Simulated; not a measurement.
HCl, triplet, at the geometry of the source list (a higher spin typed on purpose: for a closed-shell molecule this is an excited state). Base run: PBE/STO-3G.

The program was given this input:
Input:
```yaml
crystal:
  periodic: [false, false, false]
  atoms:
    - {symbol: Cl, position_ang: [0.63810000, 0.00000000, 0.00000000]}
    - {symbol: H, position_ang: [-0.63810000, 0.00000000, 0.00000000]}
basis:
  gaussian:
    orbitals: STO-3G
hamiltonian:
  xc: pbe
magnetization: {spin_polarized: true, initial_magnetization: 2}
```

Variants of this job, named by their change:

```json
[
 {"change": "base", "basis functions": "10", "E (Eh)": "-455.15922"},
 {"change": "basis = ANO-RCC-VDZP; relativity = none", "basis functions": "23", "E (Eh)": "-459.98675"},
 {"change": "basis = jorge-DZP-DKH; relativity = none", "basis functions": "29", "E (Eh)": "-460.13297"},
 {"change": "basis = cc-pVTZ-DK; relativity = none", "basis functions": "48", "E (Eh)": "-459.98184"},
 {"change": "basis = ANO-RCC-VDZP; relativity = spin-free X2C", "basis functions": "23", "E (Eh)": "-461.79167"},
 {"change": "basis = jorge-DZP-DKH; relativity = spin-free X2C", "basis functions": "29", "E (Eh)": "-461.76858"},
 {"change": "basis = ANO-RCC-VDZP; relativity = spin-free X2C; nucleus = Gaussian", "basis functions": "23", "E (Eh)": "-461.79118"},
 {"change": "basis = cc-pVTZ-DK; relativity = spin-free X2C; nucleus = Gaussian", "basis functions": "48", "E (Eh)": "-461.78748"},
 {"change": "basis = cc-pVTZ-DK; relativity = spin-free X2C", "basis functions": "48", "E (Eh)": "-461.78797"},
 {"change": "basis = jorge-DZP-DKH; relativity = spin-free X2C; nucleus = Gaussian", "basis functions": "29", "E (Eh)": "-461.76811"}
]
```

Totals shift with the method and basis; they matter in differences.

The program warned in this series: the basis is contracted for relativity, which the run leaves out.

Basis sets contracted for a relativistic Hamiltonian are a mismatch without it, so the rows without relativity aren't non-relativistic limits. No row has spin-orbit coupling; sets with core potentials leave out the core electrons.
